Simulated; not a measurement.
Input file for the program: R-CCSD(T)/aug-cc-pVDZ on C3H6 (SMILES C=CC) with ghost functions, monomers drawn apart or pushed together.

Input:
```yaml
crystal:
  periodic: [false, false, false]
  atoms:
    - {symbol: C, position_ang: [1.53990593, 0.05585044, 4.28180475]}
    - {symbol: C, position_ang: [0.38932344, 0.62843704, 4.61224907]}
    - {symbol: C, position_ang: [-0.88959167, -0.09874772, 4.87615902]}
    - {symbol: H, position_ang: [1.62998350, -1.02052263, 4.18543391]}
    - {symbol: H, position_ang: [2.43239672, 0.63864451, 4.09458963]}
    - {symbol: H, position_ang: [0.34842018, 1.71155621, 4.69513568]}
    - {symbol: H, position_ang: [-1.66725130, 0.21145998, 4.17202151]}
    - {symbol: H, position_ang: [-0.76116913, -1.17830412, 4.78703699]}
    - {symbol: H, position_ang: [-1.26686750, 0.12139259, 5.87877361]}
basis:
  gaussian:
    orbitals: aug-cc-pVDZ
    ghost_atoms:
      - {symbol: C, position_ang: [-0.01675239, -0.47216050, 0.69100058]}
      - {symbol: O, position_ang: [-1.11399948, -0.44151384, 0.94078857]}
magnetization: {spin_polarized: false}
correlation: {method: ccsd_t, electrons: outside_noble_gas}
scf: {lower_state_search: off}
```

The head of its log:

```
WARN dft: RAYON_NUM_THREADS=1 ignored (pool sized by the plan → 1); use --threads N
Functional definition: HF
these checks for a lower state are left out or cut short: stability, starts, cluster_reference, orbital_swaps, neighbouring_geometries, increment
integrals: 0.54 GiB planned
1475 factors; integrals over basis functions are off by at most 7.1e-4 eV
mean field: 0.43 GiB planned
mean field evaluation 1: about -3183.1291 eV, gradient 3.2e1 eV
mean field evaluation 2: about -3183.1293 eV, gradient 3.2e1 eV
mean field evaluation 4: about -3186.0610 eV, gradient 2.8e0 eV
mean field evaluation 8: about -3186.0926 eV, gradient 1.8e-1 eV
mean field -3186.09277702 eV, -117.0867499441 hartree, gradient 1.8e-6 eV, S^2 0.000000; 0 other end points of the search recorded, 0 dependent functions left out
3 core orbitals not correlated
reference -3186.09277702 eV, -117.0867499441 hartree; 9, 9 occupied and 157, 157 virtual orbitals, 1475 factors
```

Problem. What total energy does the run end on?

Solution. -117.5772 hartree (reference determinant -117.0867, T1 diagnostic 0.010).
